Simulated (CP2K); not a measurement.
**BLYP-D3(BJ)/DZVP-MOLOPT-SR-GTH (core potential) run of C2H2S (ethenethione)**

Aim: the vertical ionisation energy of C2H2S (ethenethione) at BLYP-D3(BJ)/DZVP-MOLOPT-SR-GTH (core potential), from 2 runs. 

The results are computed with CP2K 2026.2.

2 further runs of the same task are left out: 2 set aside as unsound or not needed.

**1. The structure to begin with**

C2H2S: 5 atoms, total charge 0, spin state singlet. As SMILES, `C=C=S`. The shape is that of a PBE0-D4/def2-TZVP optimisation.

Bond lengths: C1–C2 1.303 Å, C2–S3 1.551 Å, C1–H4 1.084 Å, C1–H5 1.084 Å. Angles: C1–C2–S3 180.0°, C2–C1–H4 120.5°, C2–C1–H5 120.5°, H4–C1–H5 118.9°.

**2. A single-point energy at BLYP-D3(BJ)/DZVP-MOLOPT-SR-GTH (core potential)**

Contents of job.inp:

```
&GLOBAL
 PROJECT job
 RUN_TYPE ENERGY
 PRINT_LEVEL MEDIUM
&END GLOBAL

&FORCE_EVAL
 METHOD Quickstep
 &DFT
  BASIS_SET_FILE_NAME BASIS_MOLOPT
  POTENTIAL_FILE_NAME GTH_POTENTIALS
  CHARGE 0
  MULTIPLICITY 1
  &QS
   METHOD GPW
   EPS_DEFAULT 1.0E-10
  &END QS
  &MGRID
   CUTOFF 400
   REL_CUTOFF 50
   NGRIDS 4
  &END MGRID
  &POISSON
   PERIODIC NONE
   POISSON_SOLVER MULTIPOLE
  &END POISSON
  &SCF
   SCF_GUESS ATOMIC
   EPS_SCF 1.0E-06
   MAX_SCF 30
   &OT ON
    MINIMIZER DIIS
    PRECONDITIONER FULL_ALL
   &END OT
   &OUTER_SCF
    EPS_SCF 1.0E-06
    MAX_SCF 8
   &END OUTER_SCF
  &END SCF
  # exchange and correlation
  &XC
   &XC_FUNCTIONAL BLYP
   &END XC_FUNCTIONAL
   &VDW_POTENTIAL
    POTENTIAL_TYPE PAIR_POTENTIAL
    &PAIR_POTENTIAL
     TYPE DFTD3(BJ)
     PARAMETER_FILE_NAME dftd3.dat
     REFERENCE_FUNCTIONAL BLYP
     R_CUTOFF 15
    &END PAIR_POTENTIAL
   &END VDW_POTENTIAL
  &END XC
  &PRINT
   &MOMENTS
    PERIODIC F
    REFERENCE COM
    MAX_MOMENT 1
   &END MOMENTS
   &MO_CUBES
    NLUMO 1
    NHOMO -1
    WRITE_CUBE F
   &END MO_CUBES
   &HIRSHFELD OFF
   &END HIRSHFELD
  &END PRINT
 &END DFT
 # structure
 &SUBSYS
  # box in angstrom
  &CELL
   ABC [angstrom] 10.4 8.9 8.4
   PERIODIC NONE
  &END CELL
  &COORD
   UNIT bohr
   C      1.0359668    -0.4711843     0.1967772
   C     -1.1727451     0.5334886    -0.2229121
   S     -3.8016376     1.7291183    -0.7222722
   H      2.6455410     0.0312561    -0.9652910
   H      1.2928939    -1.8226786     1.7137359
  &END COORD
  &TOPOLOGY
   &CENTER_COORDINATES
   &END CENTER_COORDINATES
  &END TOPOLOGY
  &KIND C
   BASIS_SET DZVP-MOLOPT-SR-GTH-q4
   POTENTIAL GTH-BLYP-q4
  &END KIND
  &KIND S
   BASIS_SET DZVP-MOLOPT-SR-GTH-q6
   POTENTIAL GTH-BLYP-q6
  &END KIND
  &KIND H
   BASIS_SET DZVP-MOLOPT-SR-GTH-q1
   POTENTIAL GTH-BLYP-q1
  &END KIND
 &END SUBSYS
&END FORCE_EVAL
```

Run with:

```console
OMP_NUM_THREADS=1 cp2k.psmp -i job.inp > job.out 2>&1
```

Output:

```text
CP2K| version string:                                       CP2K version 2026.2
[...]
 GLOBAL| Method name                                                        CP2K
[...]
 GLOBAL| Run type                                                         ENERGY
[...]
 DFT| Spin restricted Kohn-Sham (RKS) calculation                            RKS
 DFT| Multiplicity                                                             1
[...]
 DFT| Charge                                                                   0
[...]
 FUNCTIONAL| BECKE88:
 FUNCTIONAL| LYP:
[...]
 QS| Method:                                                                 GPW
[...]
 QS| Density cutoff [a.u.]:                                                200.0
[...]
 QS| Relative density cutoff [a.u.]:                                        25.0
[...]
                             - Atoms:                                          5
[...]
                             - Spherical basis functions:                     49
[...]
 Number of electrons:                                                         16
[...]
     1 OT DIIS     0.15E+00    0.6     0.18279491       -21.6946782042 -2.17E+01
[...]
    24 OT DIIS     0.15E+00    0.6     0.00000062       -22.6287309167 -1.83E-11
  *** SCF run converged in    24 steps ***
[...]
  Overlap energy of the core charge distribution:               0.00000285695324
  Self energy of the core charge distribution:                -53.70247961383161
  Core Hamiltonian energy:                                     14.74345153591669
  Hartree energy:                                              22.62220640304388
  Exchange-correlation energy:                                 -6.28512459601038
  Dispersion energy:                                           -0.00678750279460
  Total energy:                                               -22.62873091672279
[...]
                     Mulliken Population Analysis
 #  Atom  Element  Kind  Atomic population                           Net charge
       1     C        1          4.156243                             -0.156243
       2     C        1          3.904791                              0.095209
       3     S        2          6.041437                             -0.041437
       4     H        3          0.948934                              0.051066
       5     H        3          0.948595                              0.051405
 # Total charge                             16.000000                 -0.000000
[...]
  Dipole moment [Debye]
    X=  0.6266295E+00 Y= -0.2871547E+00 Z=  0.1210869E+00  Total=      0.6998459
[...]
 HOMO - LUMO gap [eV] :    2.505858
 ENERGY| Total FORCE_EVAL ( QS ) energy [hartree]            -22.628730916722795
[...]
```

It took 15 s on 1 thread of Arm Neoverse V2, shared host; peak memory 0.66 GiB.

**3. The doublet cation**

Contents of molecule.xyz:

```xyz
5

C      0.548210    -0.249340     0.104130
C     -0.620590     0.282310    -0.117960
S     -2.011740     0.915010    -0.382210
H      1.399960     0.016540    -0.510810
H      0.684170    -0.964520     0.906870
```

Contents of qs.inp:

```
&global
 project_name qs
 run_type ENERGY
 print_level MEDIUM
&end

&force_eval
 method QUICKSTEP
 &dft
  basis_set_file_name BASIS_MOLOPT
  potential_file_name GTH_POTENTIALS
  charge 1
  multiplicity 2
  spin_polarized T
  # Quickstep
  &qs
   method GPW
   eps_default 1.0E-10
  &end
  # real-space grids
  &mgrid
   cutoff 400
   rel_cutoff 50
   ngrids 4
  &end
  # isolated system
  &poisson
   periodic NONE
   poisson_solver MULTIPOLE
  &end
  # self-consistent field
  &scf
   scf_guess ATOMIC
   eps_scf 1.0E-06
   max_scf 50
   &ot
    minimizer DIIS
    preconditioner FULL_ALL
   &end
   &outer_scf
    eps_scf 1.0E-06
    max_scf 8
   &end
  &end
  # functional
  &xc
   &xc_functional BLYP
   &end
   &vdw_potential
    potential_type PAIR_POTENTIAL
    &pair_potential
     type DFTD3(BJ)
     parameter_file_name dftd3.dat
     reference_functional BLYP
     r_cutoff 15
    &end
   &end
  &end
  &print
   &moments
    periodic F
    reference COM
    max_moment 1
   &end
   &mo_cubes
    nlumo 5
    nhomo -1
    write_cube F
   &end
   &hirshfeld OFF
   &end
  &end
 &end
 # structure
 &subsys
  &cell
   abc 10.4 8.9 8.4
   periodic NONE
  &end
  &topology
   coord_file_name molecule.xyz
   coord_file_format XYZ
   &center_coordinates
   &end
  &end
  &kind C
   basis_set DZVP-MOLOPT-SR-GTH-q4
   potential GTH-BLYP-q4
  &end
  &kind S
   basis_set DZVP-MOLOPT-SR-GTH-q6
   potential GTH-BLYP-q6
  &end
  &kind H
   basis_set DZVP-MOLOPT-SR-GTH-q1
   potential GTH-BLYP-q1
  &end
 &end
&end
```

Run with:

```console
OMP_NUM_THREADS=1 cp2k.psmp -i qs.inp > qs.out 2>&1
```

Output:

```text
CP2K| version string:                                       CP2K version 2026.2
[...]
 GLOBAL| Method name                                                        CP2K
[...]
 GLOBAL| Run type                                                         ENERGY
[...]
 DFT| Spin unrestricted (spin-polarized) Kohn-Sham calculation               UKS
 DFT| Multiplicity                                                             2
[...]
 DFT| Charge                                                                   1
[...]
 FUNCTIONAL| BECKE88:
 FUNCTIONAL| LYP:
[...]
 QS| Method:                                                                 GPW
[...]
 QS| Density cutoff [a.u.]:                                                200.0
[...]
 QS| Relative density cutoff [a.u.]:                                        25.0
[...]
                             - Atoms:                                          5
[...]
                             - Spherical basis functions:                     49
[...]
 Number of electrons:                                                          8
[...]
     1 OT DIIS     0.15E+00    1.1     0.09446043       -21.2942103978 -2.13E+01
[...]
    27 OT DIIS     0.15E+00    1.2     0.00000092       -22.3168461338 -3.08E-10
  *** SCF run converged in    27 steps ***
[...]
  Overlap energy of the core charge distribution:               0.00000285695268
  Self energy of the core charge distribution:                -53.70247961383161
  Core Hamiltonian energy:                                     14.36581311612299
  Hartree energy:                                              22.99880001838538
  Exchange-correlation energy:                                 -5.97219500869797
  Dispersion energy:                                           -0.00678750275032
  Total energy:                                               -22.31684613381884
[...]
                     Mulliken Population Analysis
 #  Atom  Element  Kind  Atomic population (alpha,beta) Net charge  Spin moment
       1     C        1         2.211606     1.688393     0.100002     0.523213
       2     C        1         1.850836     1.938713     0.210451    -0.087877
       3     S        2         3.059334     2.467284     0.473381     0.592050
       4     H        3         0.439162     0.452878     0.107960    -0.013715
       5     H        3         0.439062     0.452732     0.108206    -0.013671
 # Total charge and spin        8.000000     7.000000     1.000000     1.000000
[...]
  Dipole moment [Debye]
    X=  0.2067369E+01 Y= -0.9454197E+00 Z=  0.3992412E+00  Total=      2.3080781
[...]
 HOMO - LUMO gap [eV] :    2.776665
 ENERGY| Total FORCE_EVAL ( QS ) energy [hartree]            -22.316846133818842
[...]
```

It took 33 s on 1 thread of Arm Neoverse V2, shared host; peak memory 0.83 GiB.

**4. What came out**

Level: BLYP-D3(BJ)/DZVP-MOLOPT-SR-GTH (core potential).

```
                                          quantity          value
                       singlet C2H2S: total energy   -22.62873 Eh
                      singlet C2H2S: dipole moment         0.70 D
                        singlet C2H2S: HOMO energy       -5.08 eV
                        singlet C2H2S: LUMO energy       -2.58 eV
                      singlet C2H2S: HOMO–LUMO gap        2.51 eV
                  singlet C2H2S: dispersion energy  -17.82 kJ/mol
                      doublet cation: total energy   -22.31685 Eh
doublet cation: HOMO energy (highest over α and β)      -13.26 eV
 doublet cation: LUMO energy (lowest over α and β)      -11.87 eV
                 doublet cation: dispersion energy  -17.82 kJ/mol
                              doublet cation: ⟨S²⟩          0.764
vertical ionisation energy (to the doublet cation)       8.487 eV
```

In words: Removing an electron at fixed nuclei costs 8.49 eV (819 kJ/mol). −ε(HOMO) before ionisation, 5.08 eV, is 3.40 eV below this ionisation energy.
